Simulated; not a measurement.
C4H11N: which of these isomers lies lowest?

3 of its isomers, all singlets with charge 0: A = N,N-dimethylethylamine `CCN(C)C`; B = N-isopropylmethylamine `CNC(C)C`; C = tert-butylamine `CC(C)(C)N`.

Shapes, held fixed at every level: PBE0-D4/def2-TZVP. Flexible molecules stand in one conformer, not always the lowest. Programs: an electronic-structure code.

Electronic energies in kJ/mol, without zero-point or thermal terms.

| level | kind | B − A | C − A |
| --- | --- | --- | --- |
| B3LYP-D4/def2-TZVPP | global hybrid | -23.4 | -60.8 |
| PBE0-D4/def2-TZVPP | global hybrid | -25.2 | -64.6 |
| r2SCAN0-D4/def2-TZVPP | global hybrid | -26.1 | -68.5 |
| wB97X-V/def2-TZVPP | range-separated hybrid | -24.7 | -65.2 |
| CCSD(T)/def2-SVP | coupled cluster or CI | -23.5 | -64.6 |
| CCSD/def2-TZVPP | coupled cluster or CI | -25.4 | -69.1 |
| CCSD(T)/CBS estimate | coupled cluster or CI | -26.5 | -72.2 |

The highest level, CCSD(T)/CBS estimate, puts C lowest of these. All levels agree on that. The B − A difference spans -26.5 to -23.4 kJ/mol over the levels. The CBS estimate extrapolates MP2 from def2-TZVPP and def2-QZVPP and adds CCSD(T) − MP2 in the triple-zeta set, cores frozen.

Timing: 21 of the runs behind this (inputs of 16 atoms) took 3.4 s to 10 min of wall time each (median 11 s), on 2 to 4 threads (processor not recorded), plus one NVIDIA H100 GPU for 2 of the runs. Some GPUs were shared with other jobs. The program was a development build.
